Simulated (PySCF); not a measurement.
Spectrum to structure. The calculation used PySCF, TDDFT CAM-B3LYP/def2-SVPD, vertical, gas phase, core orbitals frozen in the response. Geometries: PBE0-D3(BJ)/def2-SVP, one conformer each.

```
state  ν̃ (cm⁻¹)       f   main configurations (H = HOMO, L = LUMO)
   S1      56230   0.095                      H→L (87%), H-1→L (8%)
   S2      58450   0.025                                H→L+1 (73%)
   S3      61030   0.058  H→L+2 (36%), H-1→L+1 (29%), H-1→L+2 (13%)
   S4      61950   0.367                  H-1→L (78%), H-1→L+1 (8%)
   S5      64200   0.018       H→L+3 (32%), H→L+4 (28%), H→L+2 (9%)
   S6      64780  0.0035                   H-2→L (42%), H-3→L (36%)
```

Question: Which structure fits?
A. `C=COC(C)C`
B. `CCCCC=O`
C. `C=CCOCC`

Answer: C. Its S1, at 6.97 eV, is the highest among the candidates; the nearest of the others has S1 at 6.49 eV. S1 is HOMO→LUMO (87%), HOMO-1→LUMO (8%). Löwdin shares by element: HOMO carbon 44% or more, oxygen 32% (atoms not listed hold the other 24%); LUMO carbon 68% or more, hydrogen 6% or more (atoms not listed hold the other 26%). At the same level the other candidates give, for their lowest levels:
- `C=COC(C)C`: 6.49 eV (f 0.032); 6.82 eV (f 0.131); 7.00 eV (f 0.120); 7.43 eV (f 0.012); 7.83 eV (f 0.033); T1 4.32 eV; HOMO -7.95, LUMO 1.37 eV
- `CCCCC=O`: 4.38 eV (f 0.000); 7.24 eV (f 0.023); 8.09 eV (f 0.070); 8.28 eV (f 0.039); 8.34 eV (f 0.012); T1 3.78 eV; HOMO -8.95, LUMO 0.54 eV

The values belong to the conformer `[CH2:1]=[CH:2][CH2:3][O:4][CH2:5][CH3:6]`: C1–C2–C3–O4 -133°, C2–C3–O4–C5 -176°, C3–O4–C5–C6 179°.
Triplets come from the Tamm–Dancoff approximation.

Cost: 3 timed runs behind this (TDDFT CAM-B3LYP/def2-SVPD; inputs of 16 atoms) needed 46 to 78 s of wall time each, on one thread of Intel Xeon 6975P-C (where recorded). Some hosts were shared, so the times are rough.
